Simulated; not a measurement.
Program: an electronic-structure code.

Input:

```yaml
crystal:
  periodic: [false, false, false]
  atoms:
    - { symbol: B, position_ang: [0.111074, -0.383125, -0.455861] }
    - { symbol: F, position_ang: [0.056604, -0.285458, 0.870146] }
    - { symbol: "N", position_ang: [1.34927, -0.484854, -1.078331] }
    - { symbol: H, position_ang: [2.210039, -0.48698, -0.569331] }
    - { symbol: H, position_ang: [1.451171, -0.556738, -2.068288] }
    - { symbol: H, position_ang: [-0.913284, -0.378902, -1.076995] }
    - { symbol: H, position_ang: [-0.11629, 2.91203, 2.287326] }
    - { symbol: H, position_ang: [-0.114783, 2.189525, 2.095535] }
basis:
  gaussian: { orbitals: def2-SVP }
hamiltonian:
  xc: hf
neb:
  order_check: false
  images: 5
  f_tol: 0.03
  max_iterations: 8
  final_atoms:
    - { symbol: B, position_ang: [0.12906595, 0.44073886, -0.52611981] }
    - { symbol: F, position_ang: [-0.03895654, 0.40662621, 2.62639707] }
    - { symbol: "N", position_ang: [1.29566714, -0.10407758, -1.03466719] }
    - { symbol: H, position_ang: [1.32338114, -0.98565401, -1.50422451] }
    - { symbol: H, position_ang: [2.18908901, 0.33311008, -0.94530455] }
    - { symbol: H, position_ang: [-0.91617139, -0.13186613, -0.65106746] }
    - { symbol: H, position_ang: [0.17925505, 1.50978388, 0.03252117] }
    - { symbol: H, position_ang: [-0.12752936, 1.05683668, 2.00666628] }
  initial_path:
    images:
      - { positions_ang: [[0.111074, -0.383125, -0.455861], [0.056604, -0.285458, 0.870146], [1.34927, -0.484854, -1.078331], [2.210039, -0.48698, -0.569331], [1.451171, -0.556738, -2.068288], [-0.913284, -0.378902, -1.076995], [-0.11629, 2.91203, 2.287326], [-0.114783, 2.189525, 2.095535]] }
      - { positions_ang: [[0.07167681, -0.25066873, -0.2905573], [0.05241167, -0.14078815, 1.14804889], [1.33632701, -0.35093832, -0.97571346], [2.05576978, -0.66803502, -0.69961891], [1.55902427, -0.10537375, -1.75721203], [-0.96054498, -0.25484176, -0.89241654], [-0.04169836, 2.42722884, 1.65540469], [-0.0391652, 1.86891489, 1.81626566]] }
      - { positions_ang: [[0.03227962, -0.11821246, -0.1252536], [0.04821933, 0.0038817, 1.42595179], [1.32338403, -0.21702263, -0.87309592], [1.90150055, -0.84909003, -0.82990681], [1.66687753, 0.3459905, -1.44613606], [-1.00780595, -0.13078153, -0.70783809], [0.03289329, 1.94242768, 1.02348339], [0.0364526, 1.54830478, 1.53699631]] }
      - { positions_ang: [[-0.00711757, 0.01424381, 0.0400501], [0.044027, 0.14855155, 1.70385468], [1.31044104, -0.08310695, -0.77047838], [1.74723133, -1.03014505, -0.96019472], [1.7747308, 0.79735475, -1.1350601], [-1.05506693, -0.00672129, -0.52325963], [0.10748493, 1.45762651, 0.39156208], [0.1120704, 1.22769468, 1.25772697]] }
      - { positions_ang: [[0.03827694, 0.15640883, -0.1486732], [0.01636582, 0.23457644, 2.01136881], [1.30551641, -0.09009716, -0.85854132], [1.60594794, -1.0153147, -1.14153798], [1.91285021, 0.64260653, -1.07180825], [-1.00876842, -0.04843624, -0.56586224], [0.13140831, 1.4750123, 0.27188178], [0.03220381, 1.17074201, 1.50737341]] }
      - { positions_ang: [[0.08367144, 0.29857384, -0.33739651], [-0.01129536, 0.32060133, 2.31888294], [1.30059177, -0.09708737, -0.94660425], [1.46466454, -1.00048436, -1.32288125], [2.05096961, 0.4878583, -1.0085564], [-0.9624699, -0.09015118, -0.60846485], [0.15533168, 1.49239809, 0.15220148], [-0.04766278, 1.11378935, 1.75701984]] }
      - { positions_ang: [[0.12906595, 0.44073886, -0.52611981], [-0.03895654, 0.40662621, 2.62639707], [1.29566714, -0.10407758, -1.03466719], [1.32338114, -0.98565401, -1.50422451], [2.18908901, 0.33311008, -0.94530455], [-0.91617139, -0.13186613, -0.65106746], [0.17925505, 1.50978388, 0.03252117], [-0.12752936, 1.05683668, 2.00666628]] }
  n_images: 5
```

Command:

```bash
$ dft run input.yaml --threads 1 --pin off --max-ram 2048MiB --backend cpu --events-out ev --progress --plain --runs-dir out
```

What does the program answer?

The input was rejected before any iteration.

```
Error: YAML parse error: error: line 39 column 3: unknown field `n_images`, expected one of images, spring, climbing, order_check, relax_end_points, f_tol, exx_force_gate, max_iterations, max_displacement, density_extrapolation, optimiser, initial_path, freeze_fraction, magnetization_jump, magnetization_bend, levels_near_fermi, parallel_images, constraints, final_atoms
  --> <input>:39:3
   |
37 |       - { positions_ang: [[0.08367144, 0.29857384, -0.33739651], [-…
38 |       - { positions_ang: [[0.12906595, 0.44073886, -0.52611981], [-…
39 |   n_images: 5
   |   ^ unknown field `n_images`, expected one of images, spring, climbing, order_check, relax_end_points, f_tol, exx_force_gate, max_iterations, max_displacement, density_extrapolation, optimiser, initial_path, freeze_fraction, magnetization_jump, magnetization_bend, levels_near_fermi, parallel_images, constraints, final_atoms
```

Run time: the run behind this (8 atoms in its input) lasted 0.02 s of wall time on one thread of AMD EPYC 9R45 (Zen 5). The host was shared with other jobs. The program was a development build.
